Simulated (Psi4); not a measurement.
# S2F2 (Thio-thionyl fluoride): wB97X/def2-SVPD

What is the vertical ionisation energy of S2F2 (Thio-thionyl fluoride) at wB97X/def2-SVPD? 

The results are computed with Psi4 1.11.

2 further runs of the same task are left out: 2 set aside as unsound or not needed.

## 1. Starting point

S2F2: 4 atoms, total charge 0, spin state singlet. SMILES: `FS(F)=S`. Geometry: relaxed at PBE0-D4/def2-TZVP.

Bond lengths: F1–S2 1.606 Å, S2–F3 1.606 Å, S2–S4 1.859 Å. Angles: F1–S2–F3 92.0°, F1–S2–S4 107.9°, F3–S2–S4 107.9°.

## 2. Energy and gradient at wB97X/def2-SVPD

File f2s2.xyz:

```xyz
4
F2S2
F      0.734930     0.336790     1.199050
S     -0.480890    -0.090070     0.240730
F      0.313460    -1.382440    -0.286190
S     -0.567510     1.135710    -1.153590
```

File run.py:

```python
import psi4

psi4.set_memory(2200000000)
psi4.set_num_threads(1)
psi4.set_output_file('run.log', False)

with open('f2s2.xyz') as f:
    atoms = ''.join(f.readlines()[2:])
m = psi4.geometry('0 1\n' + atoms + 'symmetry c1\nno_reorient\nno_com')

psi4.set_options({
    'puream': True,
    'e_convergence': 1e-09,
    'd_convergence': 1e-08,
    'scf_type': 'pk',
    'dft_radial_points': 99,
    'dft_spherical_points': 590,
})

result = psi4.gradient('wb97x/def2-SVPD', molecule=m)
print('gradient / Eh bohr^-1')
print(result.np.round(6))
```

Command:

```bash
$ python run.py
```

run.log:

```text
[...]
  Running in c1 symmetry.
[...]
  Nuclear repulsion =  240.671041710624763
[...]
  Multiplicity = 1
[...]
  Nalpha       = 25
  Nbeta        = 25
[...]
    Number of basis functions: 100
[...]
   @RKS iter   1:  -995.45655857385918    1.59601e-01   5.32854e-03 ADIIS/DIIS
[...]
   @RKS iter  13:  -995.58100725346537   -3.97904e-12   5.59102e-09 DIIS
[...]
    Orbital Energies [Eh]
    ---------------------
    Doubly Occupied:
       1A    -89.076641     2A    -88.857478     3A    -24.814171
       4A    -24.814149     5A     -8.257694     6A     -8.065928
       7A     -6.226578     8A     -6.225268     9A     -6.215133
      10A     -6.035149    11A     -6.027325    12A     -6.024520
      13A     -1.407509    14A     -1.348449    15A     -1.009646
      16A     -0.813684    17A     -0.708621    18A     -0.672378
      19A     -0.643512    20A     -0.593822    21A     -0.587353
      22A     -0.568692    23A     -0.477899    24A     -0.414936
      25A     -0.388482
[...]
  @RKS Final Energy:  -995.58100725346537
   => Energetics <=
    Nuclear Repulsion Energy =            240.6710417106247633
    One-Electron Energy =               -1855.0097130061190001
    Two-Electron Energy =                 673.1470295756637370
    DFT Exchange-Correlation Energy =     -54.3893655336348019
    Empirical Dispersion Energy =           0.0000000000000000
    VV10 Nonlocal Energy =                  0.0000000000000000
    Total Energy =                       -995.5810072534653727
[...]
 Multipole Moments:
 ------------------------------------------------------------------------------------
     Multipole            Electronic (a.u.)      Nuclear  (a.u.)        Total (a.u.)
 ------------------------------------------------------------------------------------
 L = 1.  Multiply by 2.5417464519 to convert [e a0] to [Debye]
 Dipole X            :         13.4835560          -13.8684922           -0.3849362
 Dipole Y            :        -13.8588405           13.8316425           -0.0271980
 Dipole Z            :         12.2161527          -12.0753877            0.1407650
 Magnitude           :                                                    0.4107680
[...]
  -Total Gradient:
     Atom            X                  Y                   Z
    ------   -----------------  -----------------  -----------------
       1       -0.016264373056    -0.005818362035    -0.011764817482
       2        0.027757862766    -0.005078448854    -0.001988623185
       3       -0.010839957784     0.016284281786     0.007332204035
       4       -0.000578988311    -0.005367658939     0.006377186333
[...]
```

On the terminal:

```text
gradient / Eh bohr^-1
[[-0.016264 -0.005818 -0.011765]
 [ 0.027758 -0.005078 -0.001989]
 [-0.01084   0.016284  0.007332]
 [-0.000579 -0.005368  0.006377]]
```

It took 32 s on 1 thread of Intel Xeon Platinum 8259CL at 2.50GHz (Skylake/Cascade Lake), shared host; peak memory 1.1 GiB.

## 3. The doublet cation at the same level

File f2s2.dat:

```
memory 2.2 GB

molecule {
  1 2
  F      0.734930     0.336790     1.199050
  S     -0.480890    -0.090070     0.240730
  F      0.313460    -1.382440    -0.286190
  S     -0.567510     1.135710    -1.153590
  symmetry c1
  no_reorient
  no_com
}

set reference uks
set puream true
set e_convergence 1e-09
set d_convergence 1e-08
set scf_type pk
set dft_radial_points 99
set dft_spherical_points 590
set maxiter 100

E, wfn = gradient("wb97x/def2-SVPD", return_wfn=True)
oeprop(wfn, "LOWDIN_CHARGES", "MULLIKEN_CHARGES", "QUADRUPOLE", title="WB97X")
```

Command:

```bash
$ psi4 -n 1 f2s2.dat f2s2.out
```

f2s2.out:

```text
[...]
  Running in c1 symmetry.
[...]
  Nuclear repulsion =  240.671041710624763
[...]
  Multiplicity = 2
[...]
  Nalpha       = 25
  Nbeta        = 24
[...]
    Number of basis functions: 100
[...]
   @UKS iter   1:  -995.00706683492899    6.09093e-01   5.76382e-03 DIIS/ADIIS
[...]
   @UKS iter  17:  -995.18805957954908   -1.85310e-11   4.67444e-09 DIIS
[...]
   @S^2 Observed:                7.583710178E-01
[...]
    Orbital Energies [Eh]
    ---------------------
    Alpha Occupied:
       1A    -89.347788     2A    -89.191810     3A    -25.062869
       4A    -25.062847     5A     -8.529220     6A     -8.396202
       7A     -6.497278     8A     -6.496080     9A     -6.488233
      10A     -6.367758    11A     -6.361820    12A     -6.352734
      13A     -1.652331    14A     -1.589747    15A     -1.301028
      16A     -1.084823    17A     -0.948917    18A     -0.922970
      19A     -0.902711    20A     -0.839705    21A     -0.830098
      22A     -0.802394    23A     -0.749621    24A     -0.702130
      25A     -0.699511
    Alpha Virtual:
[...]
  @UKS Final Energy:  -995.18805957954908
   => Energetics <=
    Nuclear Repulsion Energy =            240.6710417106247633
    One-Electron Energy =               -1841.3749354789442805
    Two-Electron Energy =                 659.7276504973315241
    DFT Exchange-Correlation Energy =     -54.2118163085610121
    Empirical Dispersion Energy =           0.0000000000000000
    VV10 Nonlocal Energy =                  0.0000000000000000
    Total Energy =                       -995.1880595795490763
[...]
  -Total Gradient:
     Atom            X                  Y                   Z
    ------   -----------------  -----------------  -----------------
       1        0.014721742330    -0.000985743157     0.007471841618
       2       -0.028860213633     0.043905893310    -0.042623469341
       3        0.012261748357    -0.011043593310    -0.001214301502
       4        0.001933408089    -0.031830375202     0.036296404603
[...]
 Multipole Moments:
 ------------------------------------------------------------------------------------
     Multipole            Electronic (a.u.)      Nuclear  (a.u.)        Total (a.u.)
 ------------------------------------------------------------------------------------
 L = 1.  Multiply by 2.5417464519 to convert [e a0] to [Debye]
 Dipole X            :         12.8058130          -13.8684922           -1.0626791
 Dipole Y            :        -12.8908449           13.8316425            0.9407976
 Dipole Z            :         11.2879715          -12.0753877           -0.7874162
 Magnitude           :                                                    1.6230870
 L = 2.  Multiply by 1.3450342976 to convert [e a0^2] to [Debye ang]
 Quadrupole XX       :        -74.0355933           52.1324690          -21.9031243
 Quadrupole XY       :         39.2836499          -40.3237906           -1.0401407
[...]
  Mulliken Charges: (a.u.)
   Center  Symbol    Alpha    Beta     Spin     Total
       1     F     4.64381  4.61991  0.02390 -0.26371
       2     S     7.43308  7.40495  0.02813  1.16197
       3     F     4.64381  4.61991  0.02391 -0.26372
       4     S     8.27930  7.35524  0.92406  0.36546
   Total alpha = 25.00000, Total beta = 24.00000, Total charge =  1.00000
  Lowdin Charges: (a.u.)
   Center  Symbol    Alpha    Beta     Spin     Total
       1     F     4.70321  4.65960  0.04361 -0.36281
       2     S     7.52036  7.41225  0.10811  1.06739
[...]
```

It took 44 s on 1 thread of Intel Xeon Platinum 8259CL at 2.50GHz (Skylake/Cascade Lake), shared host; peak memory 1.1 GiB.

## 4. What came out

Level: wB97X/def2-SVPD.

| quantity | value |
| --- | --- |
| singlet S2F2: total energy | -995.58101 Eh |
| singlet S2F2: dipole moment | 1.04 D |
| singlet S2F2: HOMO energy | -10.57 eV |
| singlet S2F2: LUMO energy | -0.25 eV |
| singlet S2F2: HOMO–LUMO gap | 10.32 eV |
| singlet S2F2: largest force on an atom | 1.455 eV/Å |
| doublet cation: total energy | -995.18806 Eh |
| doublet cation: HOMO energy (highest over α and β) | -18.64 eV |
| doublet cation: LUMO energy (lowest over α and β) | -10.82 eV |
| doublet cation: ⟨S²⟩ | 0.758 |
| doublet cation: largest force on an atom | 3.479 eV/Å |
| vertical ionisation energy (to the doublet cation) | 10.693 eV |

**Reading.** The vertical ionisation energy comes to 10.69 eV (247 kcal/mol). The largest force (singlet S2F2) is 1.45 eV/Å: the shape isn't a stationary point for this species at this level. −ε(HOMO) before ionisation, 10.57 eV, is 0.12 eV below this ionisation energy. Mulliken charges (doublet cation) run from -0.26 on F3 to +1.16 on S2; in a basis this large or diffuse they mean little.
